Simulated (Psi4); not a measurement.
**Si2H6 (Si(SiH3)H3) at TPSSh/aug-cc-pVDZ**

What is the vertical electron affinity of Si2H6 (Si(SiH3)H3) at TPSSh/aug-cc-pVDZ? 

Program for the calculation: Psi4 1.11.

2 further runs of the same task are left out: 2 that didn't finish.

**1. Starting point**

Si2H6 has 8 atoms, charge 0, and is taken as a singlet. SMILES: `[H][Si]([H])([H])[SiH3]`. The coordinates come from a GFN2-xTB relaxation.

Bond lengths: Si1–Si2 2.306 Å, Si2–H3 1.466 Å, Si2–H4 1.466 Å, Si2–H5 1.466 Å, Si1–H6 1.466 Å, Si1–H7 1.465 Å, Si1–H8 1.466 Å. Some angles: Si1–Si2–H3 112.6°, Si1–Si2–H4 112.5°, Si1–Si2–H5 112.6°, Si2–Si1–H6 112.4°, Si2–Si1–H7 112.6°, Si2–Si1–H8 112.4°, H3–Si2–H4 106.2°, H3–Si2–H5 106.2°, H4–Si2–H5 106.2°, H6–Si1–H7 106.3°.

**2. A single-point energy at TPSSh/aug-cc-pVDZ**

File input.inp:

```
memory 1.6 GB

molecule system {
  0 1
  Si    -0.003820     0.008720    -1.153760
  Si     0.003300    -0.007010     1.151760
  H      0.787910     1.093190     1.720490
  H      0.570390    -1.241800     1.702990
  H     -1.342970     0.113550     1.719020
  H      1.349220    -0.009830    -1.716900
  H     -0.663510     1.194270    -1.706010
  H     -0.700510    -1.151100    -1.717600
  symmetry c1
}

set {
  basis aug-cc-pVDZ
  reference rks
  puream true
  e_convergence 1e-09
  d_convergence 1e-08
  scf_type pk
  dft_radial_points 99
  dft_spherical_points 590
}

result, w = energy("tpssh", return_wfn=True)
oeprop(w, "MAYER_INDICES", "LOWDIN_CHARGES", "QUADRUPOLE")
print_variables()
```

Command:

```console
$ psi4 -i input.inp -o input.out -n 1
```

input.out:

```text
Psi4 1.11 release

   => Loading Basis Set <=

    Name: AUG-CC-PVDZ
    Role: ORBITAL
    Keyword: BASIS

         ---------------------------------------------------------
                                   SCF
                              RKS Reference
                        1 Threads,   1525 MiB Core
         ---------------------------------------------------------

  ==> Geometry <==

    Molecular point group: c1
    Full point group: C1

    Geometry (in Angstrom), charge = 0, multiplicity = 1:

       Center              X                  Y                   Z               Mass
    ------------   -----------------  -----------------  -----------------  -----------------
         SI          -0.003593973017     0.007976346968    -1.152889877705    27.976926534650
         SI           0.003526026983    -0.007753653032     1.152630122295    27.976926534650
         H            0.788136026983     1.092446346968     1.721360122295     1.007825032230
         H            0.570616026983    -1.242543653032     1.703860122295     1.007825032230
         H           -1.342743973017     0.112806346968     1.719890122295     1.007825032230
         H            1.349446026983    -0.010573653032    -1.716029877705     1.007825032230
         H           -0.663283973017     1.193526346968    -1.705139877705     1.007825032230
         H           -0.700283973017    -1.151843653032    -1.716729877705     1.007825032230

  Running in c1 symmetry.

  Rotational constants: A =      1.52036  B =      0.17261  C =      0.17260 [cm^-1]
  Rotational constants: A =  45579.20202  B =   5174.69700  C =   5174.54060 [MHz]
  Nuclear repulsion =   91.911215534472618

  Charge       = 0
  Multiplicity = 1
  Electrons    = 34
  Nalpha       = 17
  Nbeta        = 17

  ==> Algorithm <==

  SCF Algorithm Type is PK.
  DIIS enabled.
  MOM disabled.
  Fractional occupation disabled.
  Guess Type is SAD.
  Energy threshold   = 1.00e-09
  Density threshold  = 1.00e-08
  Integral threshold = 1.00e-12

  ==> Primary Basis <==

  Basis Set: AUG-CC-PVDZ
    Blend: AUG-CC-PVDZ
    Number of shells: 52
    Number of basis functions: 108
    Number of Cartesian functions: 112
    Spherical Harmonics?: true
    Max angular momentum: 2

  ==> DFT Potential <==

   => LibXC <=

    Version 7.1.2

   => Composite Functional: TPSSH <=

    TPSSh Hyb-GGA Exchange-Correlation Functional

    Deriv               =              1
    GGA                 =           TRUE
    Meta                =           TRUE

    Exchange Hybrid     =           TRUE
    MP2 Hybrid          =          FALSE

   => Exchange Functionals <=

    0.9000   Tao, Perdew, Staroverov & Scuseria

   => Exact (HF) Exchange <=

    0.1000               HF

   => Correlation Functionals <=

    1.0000   Tao, Perdew, Staroverov & Scuseria

   => LibXC Density Thresholds  <==

    XC_HYB_MGGA_XC_TPSSH:  1.00E-15

   => Molecular Quadrature <=

    Radial Scheme          =       TREUTLER
    Pruning Scheme         =           NONE
    Nuclear Scheme         =       TREUTLER

    Blocking Scheme        =         OCTREE
    BS radius alpha        =              1
    Pruning alpha          =              1
    Radial Points          =             99
    Spherical Points       =            590
    Total Points           =         449292
    Total Blocks           =           3262
    Max Points             =            256
    Max Functions          =            108
    Weights Tolerance      =       1.00E-15

  ==> Integral Setup <==

  Using in-core PK algorithm.
   Calculation information:
      Number of atoms:                   8
      Number of AO shells:              52
      Number of primitives:            148
      Number of atomic orbitals:       112
      Number of basis functions:       108

      Integral cutoff                 1.00e-12
      Number of threads:                 1

  Performing in-core PK
  Using 34650882 doubles for integral storage.
  We computed 948807 shell quartets total.
  Whereas there are 950131 unique shell quartets.

  ==> DiskJK: Disk-Based J/K Matrices <==

    J tasked:                  Yes
    K tasked:                  Yes
    wK tasked:                  No
    Memory [MiB]:             1037
    Schwarz Cutoff:          1E-12

  Cached 3.1% of DFT collocation blocks in 0.098 [GiB].

  Minimum eigenvalue in the overlap matrix is 2.2973622485E-04.
  Reciprocal condition number of the overlap matrix is 2.3939465542E-05.
    Using symmetric orthogonalization.

  ==> Pre-Iterations <==

  SCF Guess: Superposition of Atomic Densities via on-the-fly atomic UHF (no occupation information).

   -------------------------
    Irrep   Nso     Nmo
   -------------------------
     A        108     108
   -------------------------
    Total     108     108
   -------------------------

  ==> Iterations <==

                        Total Energy        Delta E     RMS |[F,P]|

   @RKS iter SAD:  -582.14343529011717   -5.82143e+02   0.00000e+00
   @RKS iter   1:  -582.55036220749071   -4.06927e-01   2.57440e-03 ADIIS/DIIS
   @RKS iter   2:  -582.58762651087886   -3.72643e-02   1.76180e-03 ADIIS/DIIS
   @RKS iter   3:  -582.61593009747492   -2.83036e-02   2.64674e-04 ADIIS/DIIS
   @RKS iter   4:  -582.61665543455717   -7.25337e-04   4.97243e-05 DIIS
   @RKS iter   5:  -582.61668207033426   -2.66358e-05   3.08772e-06 DIIS
   @RKS iter   6:  -582.61668215176712   -8.14329e-08   2.27785e-07 DIIS
   @RKS iter   7:  -582.61668215228963   -5.22505e-10   2.09982e-08 DIIS
   @RKS iter   8:  -582.61668215229270   -3.06954e-12   1.39070e-08 DIIS
   @RKS iter   9:  -582.61668215229429   -1.59162e-12   1.55731e-09 DIIS
  Energy and wave function converged.

  ==> Post-Iterations <==

   Electrons on quadrature grid:
      Ntotal   =   34.0000001543 ; deviation = 1.543e-07

    Orbital Energies [Eh]
    ---------------------

    Doubly Occupied:

       1A    -65.999739     2A    -65.999670     3A     -5.221274
       4A     -5.221152     5A     -3.568933     6A     -3.568577
       7A     -3.568575     8A     -3.568458     9A     -3.568456
      10A     -3.568184    11A     -0.559646    12A     -0.497308
      13A     -0.354536    14A     -0.354521    15A     -0.330239
      16A     -0.330205    17A     -0.299211

    Virtual:

      18A     -0.006637    19A     -0.003605    20A     -0.003533
      21A     -0.003347    22A      0.024064    23A      0.024096
      24A      0.028833    25A      0.028837    26A      0.033048
      27A      0.047283    28A      0.051751    29A      0.051754
      30A      0.072736    31A      0.096885    32A      0.096890
      33A      0.100650    34A      0.107250    35A      0.107293
      36A      0.130654    37A      0.132887    38A      0.132944
      39A      0.162153    40A      0.181332    41A      0.216735
      42A      0.216777    43A      0.225474    44A      0.263521
      45A      0.268772    46A      0.268786    47A      0.283241
      48A      0.283304    49A      0.303545    50A      0.303569
      51A      0.310309    52A      0.336278    53A      0.336383
      54A      0.349700    55A      0.366345    56A      0.420176
      57A      0.420521    58A      0.425059    59A      0.425500
      60A      0.437674    61A      0.456028    62A      0.466571
      63A      0.466731    64A      0.480437    65A      0.480576
      66A      0.530712    67A      0.538168    68A      0.538243
      69A      0.572067    70A      0.589745    71A      0.597350
      72A      0.597389    73A      0.612996    74A      0.651822
      75A      0.653224    76A      0.653334    77A      0.739544
      78A      0.739764    79A      0.795484    80A      0.822487
      81A      0.822538    82A      0.825885    83A      0.825910
      84A      0.994825    85A      1.133370    86A      1.186133
      87A      1.200371    88A      1.200656    89A      1.250009
      90A      1.250097    91A      1.545792    92A      1.578340
      93A      1.670397    94A      1.670544    95A      1.677162
      96A      1.677243    97A      1.805563    98A      1.820782
      99A      1.894559   100A      1.894679   101A      1.916614
     102A      1.916689   103A      1.961657   104A      2.011546
     105A      2.058771   106A      2.058868   107A      2.134587
     108A      2.134647

    Final Occupation by Irrep:
              A
    DOCC [    17 ]
    NA   [    17 ]
    NB   [    17 ]

  @RKS Final Energy:  -582.61668215229429

   => Energetics <=

    Nuclear Repulsion Energy =             91.9112155344726176
    One-Electron Energy =                -988.7430825656035722
    Two-Electron Energy =                 354.0567211708882951
    DFT Exchange-Correlation Energy =     -39.8415362920515506
    Empirical Dispersion Energy =           0.0000000000000000
    VV10 Nonlocal Energy =                  0.0000000000000000
    Total Energy =                       -582.6166821522941746

Computation Completed

Properties will be evaluated at   0.000000,   0.000000,   0.000000 [a0]

Properties computed using the SCF density matrix

 Multipole Moments:

 ------------------------------------------------------------------------------------
     Multipole            Electronic (a.u.)      Nuclear  (a.u.)        Total (a.u.)
 ------------------------------------------------------------------------------------

 L = 1.  Multiply by 2.5417464519 to convert [e a0] to [Debye]
 Dipole X            :         -0.0024419            0.0017667           -0.0006752
 Dipole Y            :          0.0075700           -0.0057905            0.0017795
 Dipole Z            :         -0.0112776            0.0067542           -0.0045235
 Magnitude           :                                                    0.0049076

 ------------------------------------------------------------------------------------

	total time  =         65 seconds =       1.08 minutes

Properties will be evaluated at   0.000000,   0.000000,   0.000000 [a0]
OEProp: No title given, name of density matrix used for the following properties is 'SCF density'

 Multipole Moments:

 ------------------------------------------------------------------------------------
     Multipole            Electronic (a.u.)      Nuclear  (a.u.)        Total (a.u.)
 ------------------------------------------------------------------------------------

 L = 1.  Multiply by 2.5417464519 to convert [e a0] to [Debye]
 Dipole X            :         -0.0024419            0.0017667           -0.0006752
 Dipole Y            :          0.0075700           -0.0057905            0.0017795
 Dipole Z            :         -0.0112776            0.0067542           -0.0045235
 Magnitude           :                                                    0.0049076

 L = 2.  Multiply by 1.3450342976 to convert [e a0^2] to [Debye ang]
 Quadrupole XX       :        -42.7694760           19.6459459          -23.1235300
 Quadrupole XY       :         -0.0020309            0.0015322           -0.0004987
 Quadrupole XZ       :         -0.5430745            0.5426291           -0.0004453
 Quadrupole YY       :        -42.7749435           19.6521845          -23.1227590
 Quadrupole YZ       :          1.2027920           -1.2000704            0.0027215
 Quadrupole ZZ       :       -219.6881564          195.8072761          -23.8808802
 Traceless XX        :         58.9747160          -58.7225229            0.2521931
 Traceless YY        :         58.9692484          -58.7162844            0.2529641
 Traceless ZZ        :       -117.9439644          117.4388073           -0.5051571

 ------------------------------------------------------------------------------------
  Lowdin Charges: (a.u.)
   Center  Symbol    Alpha    Beta     Spin     Total
       1    SI     6.75662  6.75662  0.00000  0.48675
       2    SI     6.75691  6.75691  0.00000  0.48618
       3     H     0.58106  0.58106  0.00000 -0.16212
       4     H     0.58098  0.58098  0.00000 -0.16196
       5     H     0.58113  0.58113  0.00000 -0.16225
       6     H     0.58105  0.58105  0.00000 -0.16209
       7     H     0.58124  0.58124  0.00000 -0.16248
       8     H     0.58101  0.58101  0.00000 -0.16202

  Total alpha = 17.00000, Total beta = 17.00000, Total charge = -0.00000

  Mayer Bond Indices:

  Irrep: 1 Size: 8 x 8

                 1                   2                   3                   4                   5

    1     0.00000000000000     0.87183173465930    -0.01516130723710    -0.01529146117218    -0.01527476286545
    2     0.87183173465930     0.00000000000000     0.95424778604805     0.95454144544324     0.95417071042366
    3    -0.01516130723710     0.95424778604805     0.00000000000000     0.01742806858462     0.01737774049094
    4    -0.01529146117218     0.95454144544324     0.01742806858462     0.00000000000000     0.01748155575262
    5    -0.01527476286545     0.95417071042366     0.01737774049094     0.01748155575262     0.00000000000000
    6     0.95426045191635    -0.01556652758919    -0.00146680033923    -0.00223382815049     0.00830635274650
    7     0.95388053480081    -0.01516976240526    -0.00222952476441     0.00828260220264    -0.00146145192660
    8     0.95432267114168    -0.01558567591708     0.00829671088663    -0.00145740653294    -0.00223698297216

                 6                   7                   8

    1     0.95426045191635     0.95388053480081     0.95432267114168
    2    -0.01556652758919    -0.01516976240526    -0.01558567591708
    3    -0.00146680033923    -0.00222952476441     0.00829671088663
    4    -0.00223382815049     0.00828260220264    -0.00145740653294
    5     0.00830635274650    -0.00146145192660    -0.00223698297216
    6     0.00000000000000     0.01748702409777     0.01766764939361
    7     0.01748702409777     0.00000000000000     0.01752403367808
    8     0.01766764939361     0.01752403367808     0.00000000000000

  Atomic Valences:

 #  #
 Irrep: 1
      1:    3.688567861243418
      2:    3.688469710662733
      3:    0.978492673669504
      4:    0.978750976127505
      5:    0.978363161649515
      6:    0.978454322075319
      7:    0.978313455683009
      8:    0.978530999677818

  Variable Map:
  ----------------------------------------------------------------------------
  "CURRENT ENERGY"              =>    -582.616682152294
  "CURRENT REFERENCE ENERGY"    =>    -582.616682152294
  "DD SOLVATION ENERGY"         =>       0.000000000000
  "DFT FUNCTIONAL TOTAL ENERGY" =>    -582.616682152294
  "DFT TOTAL ENERGY"            =>    -582.616682152294
  "DFT VV10 ENERGY"             =>       0.000000000000
  "DFT XC ENERGY"               =>     -39.841536292052
  "GRID ELECTRONS ALPHA"        =>      17.000000077151
  "GRID ELECTRONS BETA"         =>      17.000000077151
  "GRID ELECTRONS TOTAL"        =>      34.000000154301
  "NUCLEAR REPULSION ENERGY"    =>      91.911215534473
  "ONE-ELECTRON ENERGY"         =>    -988.743082565604
  "PCM POLARIZATION ENERGY"     =>       0.000000000000
  "PE ENERGY"                   =>       0.000000000000
  "SCF ITERATION ENERGY"        =>    -582.616682152294
  "SCF ITERATIONS"              =>       9.000000000000
  "SCF TOTAL ENERGY"            =>    -582.616682152294
  "TWO-ELECTRON ENERGY"         =>     354.056721170888
  "XC GRID RADIAL POINTS"       =>      99.000000000000
  "XC GRID SPHERICAL POINTS"    =>     590.000000000000
  "XC GRID TOTAL POINTS"        =>  449292.000000000000

  Array Variable Map:
  ----------------------------------------------------------------------------
  "CURRENT DIPOLE"              =>      -0.000675162982 ... -0.004523456257 1 by 3
  "DIPOLE"                      =>      -0.000675162982 ... -0.004523456257 1 by 3
  "QUADRUPOLE"                  =>     -23.123530044306 ... -23.880880212993 1 by 6
  "SCF DIPOLE"                  =>      -0.000675162982 ... -0.004523456257 1 by 3
  "SCF TOTAL ENERGIES"          =>    -582.143435290117 ... -582.616682152294 1 by 10

    Psi4 run time: 0:01:05.43
```

It took 67 s on 1 thread of Intel Xeon Platinum 8488C (Sapphire Rapids), shared host; peak memory 0.68 GiB.

[end of part 1 of 2]
